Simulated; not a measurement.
in.yaml

```yaml
crystal:
  periodic: [false, false, false]
  atoms:
    - {symbol: Si, position_ang: [0.000000, -0.086402, 0.646481]}
    - {symbol: C, position_ang: [0.000000, 0.079187, -1.230736]}
    - {symbol: H, position_ang: [0.000000, 1.148798, 1.480897]}
    - {symbol: H, position_ang: [0.000000, -0.911108, -1.689492]}
    - {symbol: H, position_ang: [0.890815, 0.613122, -1.569773]}
    - {symbol: H, position_ang: [-0.890815, 0.613122, -1.569773]}
basis:
  gaussian: {orbitals: STO-3G}
total_charge: 1
magnetization: {spin_polarized: false, initial_magnetization: 3}
correlation: {method: ccsd_t, electrons: outside_noble_gas}
scf: {lower_state_search: off}
output: {forces: true}
```

```sh
$ dft run in.yaml --threads 1 --pin off --events-out ev --progress --plain --max-ram 2393MiB
```

Output:

```
these checks for a lower state are left out or cut short: starts, cluster_reference, orbital_swaps, neighbouring_geometries, increment
216 factors; integrals over basis functions are off by at most 1.7e-5 eV
mean field evaluation 1: about -8840.3796 eV, gradient 8.1e0 eV
mean field evaluation 2: about -8840.4213 eV, gradient 8.1e0 eV
mean field evaluation 4: about -8841.0140 eV, gradient 1.0e0 eV
mean field evaluation 8: about -8841.0766 eV, gradient 4.6e-2 eV
mean field -8841.07643953 eV, -324.9035664557 hartree, gradient 2.4e-6 eV, S^2 3.750000; 0 other end points of the search recorded, 0 dependent functions left out
6 core orbitals not correlated: weight in the atoms' cores, before any rotation towards them, 1.000 or more for the frozen orbitals, at most 0.000 for the correlated occupied ones
reference -8841.07643953 eV, -324.9035664557 hartree; 7, 4 occupied and 5, 8 virtual orbitals, 216 factors
second order -1.84505916 eV of doubles, -0.04514832 eV of singles
cycle   1  -2.40274635 eV  change   -5.1e-1 eV  update   6.6e-2
cycle   2  -2.72991578 eV  change   -3.3e-1 eV  update   3.4e-2
cycle   3  -2.75548860 eV  change   -2.6e-2 eV  update   1.5e-2
cycle   4  -2.75972494 eV  change   -4.2e-3 eV  update   6.8e-3
cycle   5  -2.75883088 eV  change    8.9e-4 eV  update   2.2e-3
cycle   6  -2.75855491 eV  change    2.8e-4 eV  update   6.9e-4
cycle   7  -2.75882567 eV  change   -2.7e-4 eV  update   2.9e-4
cycle   8  -2.75874877 eV  change    7.7e-5 eV  update   1.5e-4
cycle   9  -2.75869725 eV  change    5.2e-5 eV  update   6.4e-5
cycle  10  -2.75873206 eV  change   -3.5e-5 eV  update   2.6e-5
cycle  11  -2.75874234 eV  change   -1.0e-5 eV  update   9.9e-6
cycle  12  -2.75873779 eV  change    4.6e-6 eV  update   2.9e-6
cycle  13  -2.75873566 eV  change    2.1e-6 eV  update   8.3e-7
perturbative correction -0.02321777 eV, -0.0008532373 hartree
the calculation of the forces begins
mean field evaluation 16: about -8841.0764 eV, gradient 2.4e-6 eV
Total energy: -8843.85839295 eV, -325.0058013585 hartree
Atom 0 at     0.000000    -0.086402     0.646481 Å, force     0.000000    -3.534533     3.264268 eV/Å
Atom 1 at     0.000000     0.079187    -1.230736 Å, force    -0.000000     2.052926    -4.042667 eV/Å
Atom 2 at     0.000000     1.148798     1.480897 Å, force    -0.000000     1.870534    -0.164051 eV/Å
Atom 3 at     0.000000    -0.911108    -1.689492 Å, force     0.000000    -1.749296     0.661850 eV/Å
Atom 4 at     0.890815     0.613122    -1.569773 Å, force     1.033409     0.680185     0.140300 eV/Å
Atom 5 at    -0.890815     0.613122    -1.569773 Å, force    -1.033409     0.680185     0.140300 eV/Å
Dipole moment:    -0.000000     0.060214     0.086750 e Å
Checks for a lower state left out: starts, cluster_reference, orbital_swaps, neighbouring_geometries, increment
```

Forces (eV/Å):
```
Si   0.000 -3.535  3.264
C    0.000  2.053 -4.043
H    0.000  1.871 -0.164
H    0.000 -1.749  0.662
H    1.033  0.680  0.140
H   -1.033  0.680  0.140
```

Ran on 1 thread of AMD EPYC 7B13, shared host: 0.39 s wall, 0.19 GiB peak host memory.
